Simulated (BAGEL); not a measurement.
# C4H12N+ (tetramethylammonium): HF/STO-3G (density fitting with cc-pvqz-jkfit)

What is the energy change on altering one bond length of C4H12N+ (tetramethylammonium) at HF/STO-3G (density fitting with cc-pvqz-jkfit)? 

Program for the calculation: BAGEL 1.2.2.

4 further runs of the same task are left out: 3 that didn't finish, 1 set aside as unsound or not needed.

## Step 1: The structure to begin with

C4H12N+ has 17 atoms, charge +1, and is taken as a singlet. As SMILES, `C[N+](C)(C)C`. The coordinates come from a PBE0-D4/def2-TZVP relaxation.

Bond lengths: C1–N2 1.490 Å, N2–C3 1.490 Å, N2–C4 1.490 Å, N2–C5 1.490 Å, C1–H6 1.089 Å, C1–H7 1.089 Å, C1–H8 1.089 Å, C3–H9 1.089 Å, C3–H10 1.089 Å, C3–H11 1.089 Å, C4–H12 1.089 Å, C4–H13 1.089 Å, C4–H14 1.089 Å, C5–H15 1.089 Å, C5–H16 1.089 Å, C5–H17 1.089 Å. Some angles: C1–N2–C3 109.5°, C1–N2–C4 109.5°, C1–N2–C5 109.5°, C3–N2–C4 109.5°, C3–N2–C5 109.5°, C4–N2–C5 109.5°, N2–C1–H6 109.0°, N2–C1–H7 109.0°, N2–C1–H8 109.0°, N2–C3–H9 109.0°.

## Step 2: The energy at HF/STO-3G (density fitting with cc-pvqz-jkfit)

Contents of job.json:

```json
{ "bagel": [

{
  "title": "molecule",
  "basis": "sto-3g",
  "df_basis": "cc-pvqz-jkfit",
  "angstrom": "true",
  "geometry": [
    { "atom": "C", "xyz": [      -0.234050,       0.553880,      -1.362890 ] },
    { "atom": "N", "xyz": [       0.000000,       0.000000,       0.000000 ] },
    { "atom": "C", "xyz": [       1.350380,       0.409550,       0.477270 ] },
    { "atom": "C", "xyz": [      -0.079970,      -1.486730,      -0.047740 ] },
    { "atom": "C", "xyz": [      -1.036350,       0.523300,       0.933360 ] },
    { "atom": "H", "xyz": [      -0.172930,       1.639870,      -1.318530 ] },
    { "atom": "H", "xyz": [       0.526810,       0.165700,      -2.037800 ] },
    { "atom": "H", "xyz": [      -1.222700,       0.250490,      -1.702900 ] },
    { "atom": "H", "xyz": [       1.512860,      -0.000060,       1.472720 ] },
    { "atom": "H", "xyz": [       1.399290,       1.496580,       0.509740 ] },
    { "atom": "H", "xyz": [       2.100630,       0.023780,      -0.210770 ] },
    { "atom": "H", "xyz": [       0.091340,      -1.882340,       0.951870 ] },
    { "atom": "H", "xyz": [       0.680870,      -1.860010,      -0.731020 ] },
    { "atom": "H", "xyz": [      -1.069090,      -1.776580,      -0.398080 ] },
    { "atom": "H", "xyz": [      -0.857060,       0.114230,       1.926140 ] },
    { "atom": "H", "xyz": [      -2.019010,       0.218740,       0.577400 ] },
    { "atom": "H", "xyz": [      -0.971000,       1.609600,       0.961230 ] }
  ]
},

{ "title": "hf", "charge": 1 },

{ "title": "print", "file": "orbitals.molden", "orbitals": "true" }

]}
```

Started as:

```console
$ BAGEL_NUM_THREADS=1 BAGEL job.json > job.out
```

The program printed:

```text
* using 1 threads per process

  ===============================================================
  ===============================================================

  *** Geometry ***

  { "atom" : "C", "xyz" : [     -0.442290,      1.046682,     -2.575489 ] },
  { "atom" : "N", "xyz" : [      0.000000,      0.000000,      0.000000 ] },
  { "atom" : "C", "xyz" : [      2.551848,      0.773937,      0.901910 ] },
  { "atom" : "C", "xyz" : [     -0.151121,     -2.809513,     -0.090216 ] },
  { "atom" : "C", "xyz" : [     -1.958418,      0.988894,      1.763795 ] },
  { "atom" : "H", "xyz" : [     -0.326790,      3.098905,     -2.491661 ] },
  { "atom" : "H", "xyz" : [      0.995527,      0.313128,     -3.850884 ] },
  { "atom" : "H", "xyz" : [     -2.310568,      0.473357,     -3.218015 ] },
  { "atom" : "H", "xyz" : [      2.858891,     -0.000113,      2.783037 ] },
  { "atom" : "H", "xyz" : [      2.644275,      2.828126,      0.963269 ] },
  { "atom" : "H", "xyz" : [      3.969615,      0.044938,     -0.398298 ] },
  { "atom" : "H", "xyz" : [      0.172608,     -3.557107,      1.798774 ] },
  { "atom" : "H", "xyz" : [      1.286658,     -3.514909,     -1.381428 ] },
  { "atom" : "H", "xyz" : [     -2.020287,     -3.357250,     -0.752262 ] },
  { "atom" : "H", "xyz" : [     -1.619609,      0.215863,      3.639877 ] },
  { "atom" : "H", "xyz" : [     -3.815376,      0.413359,      1.091128 ] },
  { "atom" : "H", "xyz" : [     -1.834924,      3.041703,      1.816461 ] },

  Number of auxiliary basis functions:     1142

  Since a DF basis is specified, we compute 2- and 3-index integrals:
    o Being stored without compression. Storage requirement is 0.013 GB

  Number of basis functions:       37
  Number of electrons      :       43

    * METHOD: MOLECULE                             0.77

  *** RHF ***

  === Nuclear Repulsion ===
   215.2225827016

      * DIIS with orbital gradients will be used.

  === RHF iteration (sto-3g) ===
      0       -210.12113195          0.01431491           0.05
      1       -210.20827416          0.00463127           0.05
      2       -210.21636084          0.00084080           0.05
      3       -210.21672683          0.00015288           0.05
      4       -210.21673774          0.00001027           0.05
      5       -210.21673778          0.00000084           0.05
      6       -210.21673778          0.00000007           0.05
      7       -210.21673778          0.00000001           0.05
    * SCF iteration converged.

    * Permanent dipole moment:
           (   -0.000001,     0.000005,     0.000001) a.u.

    * METHOD: HF                                   0.51

    * METHOD: PRINT                                0.00

  ===============================================================
```

It took 1.4 s on 1 thread of AMD EPYC 9R45 (Zen 5), shared host; peak memory 0.12 GiB.

## Step 3: The distorted shape at the same level

Contents of job.json:

```json
{ "bagel" : [

{
  "title" : "molecule",
  "basis" : "sto-3g",
  "df_basis" : "cc-pvqz-jkfit",
  "angstrom" : true,
  "geometry" : [
    { "atom" : "C", "xyz" : [   -0.436614,    0.492445,   -1.434483 ] },
    { "atom" : "N", "xyz" : [   -0.202564,   -0.061435,   -0.071593 ] },
    { "atom" : "C", "xyz" : [    1.350380,    0.409550,    0.477270 ] },
    { "atom" : "C", "xyz" : [   -0.282534,   -1.548165,   -0.119333 ] },
    { "atom" : "C", "xyz" : [   -1.238914,    0.461865,    0.861767 ] },
    { "atom" : "H", "xyz" : [   -0.375494,    1.578435,   -1.390123 ] },
    { "atom" : "H", "xyz" : [    0.324246,    0.104265,   -2.109393 ] },
    { "atom" : "H", "xyz" : [   -1.425264,    0.189055,   -1.774493 ] },
    { "atom" : "H", "xyz" : [    1.512860,   -0.000060,    1.472720 ] },
    { "atom" : "H", "xyz" : [    1.399290,    1.496580,    0.509740 ] },
    { "atom" : "H", "xyz" : [    2.100630,    0.023780,   -0.210770 ] },
    { "atom" : "H", "xyz" : [   -0.111224,   -1.943775,    0.880277 ] },
    { "atom" : "H", "xyz" : [    0.478306,   -1.921445,   -0.802613 ] },
    { "atom" : "H", "xyz" : [   -1.271654,   -1.838015,   -0.469673 ] },
    { "atom" : "H", "xyz" : [   -1.059624,    0.052795,    1.854547 ] },
    { "atom" : "H", "xyz" : [   -2.221574,    0.157305,    0.505807 ] },
    { "atom" : "H", "xyz" : [   -1.173564,    1.548165,    0.889637 ] }
  ]
},
{ "title" : "hf", "charge" : 1 },
{ "title" : "print", "file" : "orbitals.molden", "orbitals" : true }

]}
```

Started as:

```console
$ BAGEL_NUM_THREADS=1 BAGEL job.json > job.out
```

The program printed:

```text
* using 1 threads per process

  ===============================================================
  ===============================================================

  *** Geometry ***

  { "atom" : "C", "xyz" : [     -0.825081,      0.930586,     -2.710780 ] },
  { "atom" : "N", "xyz" : [     -0.382790,     -0.116095,     -0.135291 ] },
  { "atom" : "C", "xyz" : [      2.551848,      0.773937,      0.901910 ] },
  { "atom" : "C", "xyz" : [     -0.533912,     -2.925608,     -0.225507 ] },
  { "atom" : "C", "xyz" : [     -2.341208,      0.872798,      1.628504 ] },
  { "atom" : "H", "xyz" : [     -0.709581,      2.982810,     -2.626952 ] },
  { "atom" : "H", "xyz" : [      0.612736,      0.197032,     -3.986175 ] },
  { "atom" : "H", "xyz" : [     -2.693359,      0.357262,     -3.353306 ] },
  { "atom" : "H", "xyz" : [      2.858891,     -0.000113,      2.783037 ] },
  { "atom" : "H", "xyz" : [      2.644275,      2.828126,      0.963269 ] },
  { "atom" : "H", "xyz" : [      3.969615,      0.044938,     -0.398298 ] },
  { "atom" : "H", "xyz" : [     -0.210183,     -3.673202,      1.663482 ] },
  { "atom" : "H", "xyz" : [      0.903867,     -3.631005,     -1.516719 ] },
  { "atom" : "H", "xyz" : [     -2.403078,     -3.473345,     -0.887553 ] },
  { "atom" : "H", "xyz" : [     -2.002399,      0.099768,      3.504586 ] },
  { "atom" : "H", "xyz" : [     -4.198166,      0.297263,      0.955837 ] },
  { "atom" : "H", "xyz" : [     -2.217715,      2.925608,      1.681170 ] },

  Number of auxiliary basis functions:     1142

  Since a DF basis is specified, we compute 2- and 3-index integrals:
    o Being stored without compression. Storage requirement is 0.013 GB

  Number of basis functions:       37
  Number of electrons      :       43

    * METHOD: MOLECULE                             0.82

  *** RHF ***

  === Nuclear Repulsion ===
   209.7737082670

      * DIIS with orbital gradients will be used.

  === RHF iteration (sto-3g) ===
      0       -210.11047094          0.01366921           0.05
      1       -210.19085888          0.00462806           0.05
      2       -210.19854262          0.00098506           0.05
      3       -210.19899416          0.00020520           0.05
      4       -210.19901321          0.00001550           0.05
      5       -210.19901333          0.00000286           0.05
      6       -210.19901334          0.00000082           0.05
      7       -210.19901334          0.00000012           0.05
      8       -210.19901334          0.00000002           0.05
      9       -210.19901334          0.00000000           0.05
    * SCF iteration converged.

    * Permanent dipole moment:
           (   -0.214754,    -0.065127,    -0.075900) a.u.

    * METHOD: HF                                   0.60

    * METHOD: PRINT                                0.00

  ===============================================================
```

Wall time 1.6 s (1 thread of AMD EPYC 9R45 (Zen 5), shared host); peak memory 0.12 GiB.

## Step 4: What came out

At HF/STO-3G (density fitting with cc-pvqz-jkfit):

```
                                                         quantity          value
                                        first shape: total energy  -210.21674 Eh
                                         first shape: HOMO energy      -19.43 eV
                                         first shape: LUMO energy        7.85 eV
                                       first shape: HOMO–LUMO gap       27.28 eV
                                    distorted shape: total energy  -210.19901 Eh
                                     distorted shape: HOMO energy      -18.28 eV
                                     distorted shape: LUMO energy        3.75 eV
                                   distorted shape: HOMO–LUMO gap       22.03 eV
energy change with the N2–C3 bond stretched from 1.490 to 1.713 Å       0.482 eV
```

With the N2–C3 bond stretched from 1.490 to 1.713 Å the energy rises by 0.48 eV (46.5 kJ/mol). The first shape isn't relaxed at this level, so the change isn't measured from a minimum. The minimal basis adds a large error of its own.
